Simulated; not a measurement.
Relaxation of C4H5ClO (11 atoms, charge 0, multiplicity 1), to a largest force component of 0.02 eV/Å in at most 40 steps.

Method: UKS PBE/STO-3G.

```xyz
11
Properties=species:S:1:pos:R:3:forces:R:3
C -0.487 -1.258 -0.709 -0.07 -0.50 -0.18
C -0.114 -0.116 -0.128 0.61 -0.47 0.40
C 1.017 -0.014 0.841 0.40 -0.12 0.30
C -0.882 1.089 -0.481 2.51 -0.82 2.00
O -1.780 1.172 -1.257 -4.98 0.10 -4.40
Cl -0.366 2.547 0.384 1.16 2.68 1.78
H 0.017 -2.187 -0.508 0.52 -0.97 0.20
H -1.312 -1.283 -1.402 -0.88 -0.01 -0.74
H 0.659 0.340 1.806 -0.19 0.26 0.72
H 1.760 0.696 0.484 0.57 0.51 -0.19
H 1.487 -0.985 0.971 0.36 -0.65 0.12
```

Q: Where does it end, and by what steps?

A: The forces met the threshold. Limits of this set-up: minimal basis. After 6 steps the energy has fallen by 0.550 eV; Cl6 moved furthest, 0.13 Å.

| step | energy less start (eV) | largest force component (eV/Å) | accepted |
| --- | --- | --- | --- |
| 0 | 0.0000 | 4.982 | yes |
| 1 | -0.5054 | 0.986 | yes |
| 2 | -0.5459 | 0.324 | yes |
| 3 | -0.5489 | 0.107 | yes |
| 4 | -0.5490 | 0.100 | yes |
| 5 | -0.5493 | 0.070 | yes |
| 6 | -0.5500 | 0.007 | yes |

```xyz
11
Properties=species:S:1:pos:R:3
C -0.489 -1.293 -0.727
C -0.117 -0.129 -0.132
C 1.042 -0.020 0.864
C -0.925 1.114 -0.505
O -1.874 1.193 -1.310
Cl -0.333 2.664 0.425
H 0.035 -2.242 -0.519
H -1.333 -1.323 -1.439
H 0.679 0.350 1.843
H 1.803 0.697 0.498
H 1.512 -1.011 1.002
```

The run took 32 s on 1 CPU thread of a shared host.
